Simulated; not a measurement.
# Nudged elastic band run: H7OSi2

input.yaml

```yaml
crystal:
  periodic: [false, false, false]
  atoms:
    - { symbol: Si, position_ang: [0.032431, 0.042229, -0.263409] }
    - { symbol: H, position_ang: [0.458038, 0.53117, 1.061489] }
    - { symbol: H, position_ang: [1.22763, -0.230517, -1.08084] }
    - { symbol: H, position_ang: [-0.77469, 1.085146, -0.921337] }
    - { symbol: O, position_ang: [-0.843825, -1.319449, -0.103879] }
    - { symbol: Si, position_ang: [-1.778806, -2.577034, 0.331407] }
    - { symbol: H, position_ang: [-1.678738, -2.807628, 1.784566] }
    - { symbol: H, position_ang: [-3.185955, -2.302869, -0.011675] }
    - { symbol: H, position_ang: [-1.3395, -3.791273, -0.377514] }
    - { symbol: H, position_ang: [0.322015, 0.534924, 4.855992] }
magnetization:
  spin_polarized: true
  initial_magnetization: 1
basis:
  gaussian: { orbitals: "6-31G*" }
hamiltonian:
  xc: hf
neb:
  order_check: false
  images: 5
  f_tol: 0.05
  max_iterations: 60
  initial_path: linear
  final_atoms:
    - { symbol: Si, position_ang: [0.07663334, -0.04861291, -0.98297435] }
    - { symbol: H, position_ang: [0.29715025, 0.15351677, 3.85015847] }
    - { symbol: H, position_ang: [1.01245501, -0.34068694, -2.08717584] }
    - { symbol: H, position_ang: [-0.90322706, 0.97135843, -1.41574579] }
    - { symbol: O, position_ang: [-0.69005431, -1.42321758, -0.54793507] }
    - { symbol: Si, position_ang: [-1.62980265, -2.4378199, 0.31505291] }
    - { symbol: H, position_ang: [-1.19634927, -2.46166979, 1.7247244] }
    - { symbol: H, position_ang: [-3.03689307, -2.00040053, 0.26011017] }
    - { symbol: H, position_ang: [-1.52263869, -3.7946433, -0.24613661] }
    - { symbol: H, position_ang: [0.03132646, 0.54687477, 4.4047217] }
```

Command:

```bash
$ dft run input.yaml --threads 1 --pin off --max-ram 2048MiB --backend cpu --events-out ev --progress --plain --runs-dir out
```

Output, in part (warnings, iteration lines, the closing report on the highest movable image, with atoms numbered from 0):

```
NEB end point (image 0): max|allowed force component| = 2.770e-2 eV/Å (the criterion of neb.relax_end_points is 1.000e-2)
NEB end point (image 6): max|allowed force component| = 8.454e-3 eV/Å (the criterion of neb.relax_end_points is 1.000e-2)
NEB iter   1: max|band force component| = 4.367e0 eV/Å  barrier→ = 3.2909 eV  barrier← = 3.4294 eV  Δτ_max = 0.2000 Å  (730 SCF iters)
NEB iter   2: max|band force component| = 3.510e0 eV/Å  barrier→ = 3.2228 eV  barrier← = 3.3613 eV  Δτ_max = 0.2000 Å  (278 SCF iters)
NEB iter   3: max|band force component| = 2.633e0 eV/Å  barrier→ = 3.0921 eV  barrier← = 3.2306 eV  Δτ_max = 0.2000 Å  (257 SCF iters)
NEB iter   4: max|band force component| = 4.411e0 eV/Å  barrier→ = 2.9536 eV  barrier← = 3.0921 eV  Δτ_max = 0.2000 Å  (229 SCF iters)
NEB iter   5: max|band force component| = 4.074e0 eV/Å  barrier→ = 2.7126 eV  barrier← = 2.8511 eV  Δτ_max = 0.2000 Å  (199 SCF iters)
NEB iter   6: max|band force component| = 1.591e0 eV/Å  barrier→ = 2.4104 eV  barrier← = 2.5489 eV  Δτ_max = 0.2000 Å  (169 SCF iters)
NEB iter   7: max|band force component| = 3.634e0 eV/Å  barrier→ = 1.7658 eV  barrier← = 1.9043 eV  Δτ_max = 0.1001 Å  (157 SCF iters)
NEB iter   8: max|band force component| = 4.409e0 eV/Å  barrier→ = 1.3570 eV  barrier← = 1.4955 eV  Δτ_max = 0.2000 Å  (153 SCF iters)
NEB iter   9: max|band force component| = 3.584e0 eV/Å  barrier→ = 0.4195 eV  barrier← = 0.5580 eV  Δτ_max = 0.2000 Å  (147 SCF iters)
NEB iter  10: max|band force component| = 5.567e0 eV/Å  barrier→ = 0.3317 eV  barrier← = 0.4702 eV  Δτ_max = 0.0972 Å  (151 SCF iters)
NEB iter  11: max|band force component| = 1.190e0 eV/Å  barrier→ = 0.1278 eV  barrier← = 0.2663 eV  Δτ_max = 0.1732 Å  (148 SCF iters)
NEB iter  12: max|band force component| = 4.340e-1 eV/Å  barrier→ = 0.0943 eV  barrier← = 0.2328 eV  CI = image 2  Δτ_max = 0.2000 Å  (150 SCF iters)
NEB iter  13: max|band force component| = 4.612e-1 eV/Å  barrier→ = 0.1699 eV  barrier← = 0.3084 eV  CI = image 2  Δτ_max = 0.1015 Å  (148 SCF iters)
NEB iter  14: max|band force component| = 5.589e-1 eV/Å  barrier→ = 0.2149 eV  barrier← = 0.3534 eV  CI = image 2  Δτ_max = 0.1012 Å  (151 SCF iters)
NEB iter  15: max|band force component| = 6.779e-1 eV/Å  barrier→ = 0.2701 eV  barrier← = 0.4086 eV  CI = image 2  Δτ_max = 0.2000 Å  (148 SCF iters)
NEB iter  16: max|band force component| = 7.506e-1 eV/Å  barrier→ = 0.3740 eV  barrier← = 0.5125 eV  CI = image 2  Δτ_max = 0.2000 Å  (152 SCF iters)
NEB iter  17: max|band force component| = 6.959e-1 eV/Å  barrier→ = 0.4125 eV  barrier← = 0.5510 eV  CI = image 2  Δτ_max = 0.2000 Å  (157 SCF iters)
NEB iter  18: max|band force component| = 6.690e-1 eV/Å  barrier→ = 0.4384 eV  barrier← = 0.5769 eV  CI = image 2  Δτ_max = 0.1999 Å  (156 SCF iters)
NEB iter  19: max|band force component| = 8.740e-1 eV/Å  barrier→ = 0.4752 eV  barrier← = 0.6137 eV  CI = image 2  Δτ_max = 0.1997 Å  (158 SCF iters)
NEB iter  20: max|band force component| = 1.025e0 eV/Å  barrier→ = 0.5243 eV  barrier← = 0.6628 eV  CI = image 2  Δτ_max = 0.1994 Å  (159 SCF iters)
NEB iter  21: max|band force component| = 1.188e0 eV/Å  barrier→ = 0.6177 eV  barrier← = 0.7562 eV  CI = image 2  Δτ_max = 0.2000 Å  (160 SCF iters)
NEB iter  22: max|band force component| = 1.213e0 eV/Å  barrier→ = 0.7443 eV  barrier← = 0.8828 eV  CI = image 2  Δτ_max = 0.2000 Å  (162 SCF iters)
NEB iter  23: max|band force component| = 7.886e-1 eV/Å  barrier→ = 0.9411 eV  barrier← = 1.0796 eV  CI = image 2  Δτ_max = 0.2000 Å  (160 SCF iters)
NEB iter  24: max|band force component| = 1.100e0 eV/Å  barrier→ = 0.9490 eV  barrier← = 1.0875 eV  CI = image 2  Δτ_max = 0.1983 Å  (154 SCF iters)
NEB iter  25: max|band force component| = 7.453e-1 eV/Å  barrier→ = 0.9045 eV  barrier← = 1.0430 eV  CI = image 2  Δτ_max = 0.1575 Å  (147 SCF iters)
NEB iter  26: max|band force component| = 5.742e-1 eV/Å  barrier→ = 0.8730 eV  barrier← = 1.0115 eV  CI = image 2  Δτ_max = 0.1106 Å  (158 SCF iters)
NEB iter  27: max|band force component| = 6.376e-1 eV/Å  barrier→ = 0.8218 eV  barrier← = 0.9603 eV  CI = image 2  Δτ_max = 0.1145 Å  (146 SCF iters)
NEB iter  28: max|band force component| = 4.000e-1 eV/Å  barrier→ = 0.8200 eV  barrier← = 0.9585 eV  CI = image 2  Δτ_max = 0.0791 Å  (142 SCF iters)
NEB iter  29: max|band force component| = 2.827e-1 eV/Å  barrier→ = 0.8123 eV  barrier← = 0.9508 eV  CI = image 2  Δτ_max = 0.0436 Å  (147 SCF iters)
NEB iter  30: max|band force component| = 2.534e-1 eV/Å  barrier→ = 0.8035 eV  barrier← = 0.9420 eV  CI = image 2  Δτ_max = 0.0342 Å  (139 SCF iters)
NEB iter  31: max|band force component| = 2.180e-1 eV/Å  barrier→ = 0.7988 eV  barrier← = 0.9373 eV  CI = image 2  Δτ_max = 0.0287 Å  (133 SCF iters)
NEB iter  32: max|band force component| = 1.887e-1 eV/Å  barrier→ = 0.7954 eV  barrier← = 0.9339 eV  CI = image 2  Δτ_max = 0.0448 Å  (132 SCF iters)
NEB iter  33: max|band force component| = 3.885e-1 eV/Å  barrier→ = 0.7739 eV  barrier← = 0.9124 eV  CI = image 2  Δτ_max = 0.0224 Å  (142 SCF iters)
NEB iter  34: max|band force component| = 3.091e-1 eV/Å  barrier→ = 0.7794 eV  barrier← = 0.9179 eV  CI = image 2  Δτ_max = 0.0449 Å  (134 SCF iters)
NEB iter  35: max|band force component| = 2.151e-1 eV/Å  barrier→ = 0.7800 eV  barrier← = 0.9185 eV  CI = image 2  Δτ_max = 0.0894 Å  (149 SCF iters)
NEB iter  36: max|band force component| = 4.367e-1 eV/Å  barrier→ = 0.7795 eV  barrier← = 0.9180 eV  CI = image 2  Δτ_max = 0.0452 Å  (157 SCF iters)
NEB iter  37: max|band force component| = 9.378e-1 eV/Å  barrier→ = 0.7778 eV  barrier← = 0.9163 eV  CI = image 2  Δτ_max = 0.0225 Å  (155 SCF iters)
NEB iter  38: max|band force component| = 9.348e-2 eV/Å  barrier→ = 0.7760 eV  barrier← = 0.9145 eV  CI = image 2  Δτ_max = 0.0212 Å  (145 SCF iters)
NEB iter  39: max|band force component| = 9.153e-2 eV/Å  barrier→ = 0.7744 eV  barrier← = 0.9129 eV  CI = image 2  Δτ_max = 0.0447 Å  (133 SCF iters)
NEB iter  40: max|band force component| = 1.267e-1 eV/Å  barrier→ = 0.7733 eV  barrier← = 0.9118 eV  CI = image 2  Δτ_max = 0.0195 Å  (152 SCF iters)
NEB iter  41: max|band force component| = 7.410e-2 eV/Å  barrier→ = 0.7741 eV  barrier← = 0.9126 eV  CI = image 2  Δτ_max = 0.0223 Å  (134 SCF iters)
NEB iter  42: max|band force component| = 6.533e-2 eV/Å  barrier→ = 0.7734 eV  barrier← = 0.9119 eV  CI = image 2  Δτ_max = 0.0200 Å  (131 SCF iters)
NEB iter  43: max|band force component| = 5.945e-2 eV/Å  barrier→ = 0.7728 eV  barrier← = 0.9113 eV  CI = image 2  Δτ_max = 0.0224 Å  (130 SCF iters)
NEB iter  44: max|band force component| = 6.193e-2 eV/Å  barrier→ = 0.7724 eV  barrier← = 0.9109 eV  CI = image 2  Δτ_max = 0.0112 Å  (138 SCF iters)
NEB iter  45: max|band force component| = 1.231e-1 eV/Å  barrier→ = 0.7719 eV  barrier← = 0.9104 eV  CI = image 2  Δτ_max = 0.0056 Å  (134 SCF iters)
NEB iter  46: max|band force component| = 8.524e-2 eV/Å  barrier→ = 0.7716 eV  barrier← = 0.9101 eV  CI = image 2  Δτ_max = 0.0056 Å  (128 SCF iters)
NEB iter  47: max|band force component| = 4.620e-2 eV/Å  barrier→ = 0.7714 eV  barrier← = 0.9099 eV  CI = image 2  Δτ_max = 0.0000 Å  (316 SCF iters)
Total energy: -17870.50418339 eV, -656.7289156768 hartree
Atom 0 at     0.046727     0.004855     0.189102 Å, force    -0.007752    -0.007089    -0.042628 eV/Å
Atom 1 at    -0.305601     0.738287     1.725224 Å, force    -0.007641     0.012341     0.035528 eV/Å
Atom 2 at     1.458767    -0.427679     0.216058 Å, force     0.000608    -0.000462     0.000835 eV/Å
Atom 3 at    -0.144672     1.018904    -0.862907 Å, force     0.000233    -0.000246    -0.003191 eV/Å
Atom 4 at    -0.934867    -1.266215    -0.101779 Å, force     0.018265    -0.011583     0.041986 eV/Å
Atom 5 at    -1.636687    -2.690455     0.291209 Å, force    -0.004792     0.009985    -0.019303 eV/Å
Atom 6 at    -0.631323    -3.619792     0.839784 Å, force    -0.000711    -0.000906    -0.001600 eV/Å
Atom 7 at    -2.686520    -2.474634     1.302642 Å, force     0.000156    -0.000873     0.000331 eV/Å
Atom 8 at    -2.235360    -3.277998    -0.917244 Å, force    -0.000892     0.000648    -0.001050 eV/Å
Atom 9 at    -0.491864     1.159426     2.592711 Å, force     0.002527    -0.001816    -0.010908 eV/Å
Dipole moment:     0.041700    -0.098625    -0.054791 e Å
```

It converged. Another band between the same ends (5 images) ends at a top of the same energy, where a vibrational analysis finds 1 clearly imaginary mode.

Final band (atoms are numbered from 1 in the order of the input):

```json
{"image": "0", "path coordinate (Å)": "0.00", "energy (kJ/mol)": "0.0", "Si1–H2 (Å)": "1.47", "H2–H10 (Å)": "3.80"}
{"image": "1", "path coordinate (Å)": "2.73", "energy (kJ/mol)": "0.2", "Si1–H2 (Å)": "1.47", "H2–H10 (Å)": "3.85"}
{"image": "2", "path coordinate (Å)": "5.46", "energy (kJ/mol)": "74.4", "Si1–H2 (Å)": "1.74", "H2–H10 (Å)": "0.98"}
{"image": "3", "path coordinate (Å)": "7.22", "energy (kJ/mol)": "-11.0", "Si1–H2 (Å)": "3.34", "H2–H10 (Å)": "0.73"}
{"image": "4", "path coordinate (Å)": "8.98", "energy (kJ/mol)": "-13.2", "Si1–H2 (Å)": "4.72", "H2–H10 (Å)": "0.73"}
{"image": "5", "path coordinate (Å)": "10.73", "energy (kJ/mol)": "-13.1", "Si1–H2 (Å)": "4.53", "H2–H10 (Å)": "0.73"}
{"image": "6", "path coordinate (Å)": "12.49", "energy (kJ/mol)": "-13.4", "Si1–H2 (Å)": "4.84", "H2–H10 (Å)": "0.73"}
```

The run took 3.9 min on 1 thread of Arm Neoverse V2, with other jobs on the host, peak memory 0.17 GiB.
